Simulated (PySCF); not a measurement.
SMILES c1ccno1, C3H3NO

Geometry (Å), atoms numbered from 1 in this order:
```xyz
8

C    -0.038    0.818    0.043
C     1.033   -0.116    0.077
N     0.602   -1.350    0.052
O    -0.755   -1.269    0.000
C    -1.132    0.009   -0.005
H     0.002    1.903    0.052
H     2.106    0.072    0.119
H    -2.204    0.194   -0.045
```

Theory: PySCF, GIAO KT2/aug-pcSseg-1 magnetisability, rotational g tensor and spin-rotation constants, non-relativistic, gas phase. Geometry: PBE0-D3(BJ)/def2-SVP.

(1) How diamagnetic is it, and how anisotropic?

(2) Split it along the inertial axes a, b, c into diamagnetic and paramagnetic parts about the centre of mass, with the quadrupole moment.

(3) And the rotational g tensor?

Answers

(1) Isotropic -648 × 10⁻³⁰ J/T², or -39.0 × 10⁻⁶ cm³/mol; principal values -1120, -451, -374 × 10⁻³⁰ J/T², anisotropy 710 × 10⁻³⁰ J/T² (root of half the summed squared differences of the principal values). The susceptibility is in cgs units.

(2) 
```tsv
axis	χ (10⁻⁶ cm³/mol)	diamagnetic (10⁻⁶ cm³/mol)	paramagnetic (10⁻⁶ cm³/mol)	summed x² of all electrons (Å²)	quadrupole Θ (D Å)
a	-26.7	-173.8	147.0	35.5	+0.71
b	-22.9	-177.8	154.9	34.6	+3.24
c	-67.4	-297.4	230.0	6.4	-3.95
```
Anisotropies 2χaa − χbb − χcc = +36.9 and 2χbb − χaa − χcc = +48.3 × 10⁻⁶ cm³/mol. Θ is traceless in Buckingham's convention.

(3) 
| axis | rotational constant (GHz) | g | nuclear part | electronic part |
| --- | --- | --- | --- | --- |
| a | 9.9243 | -0.1080 | 0.5775 | -0.6855 |
| b | 9.7368 | -0.1302 | 0.5783 | -0.7085 |
| c | 4.9148 | +0.0468 | 0.5779 | -0.5311 |

Asymmetric top; isotopes 12C, 1H, 14N, 16O; no vibrational averaging.

The PySCF run behind this (8 atoms in its input) took 11 s of wall time on one thread of Intel Xeon 6975P-C, with a peak memory of 0.48 GiB. The host was shared with other jobs, which can slow a run.
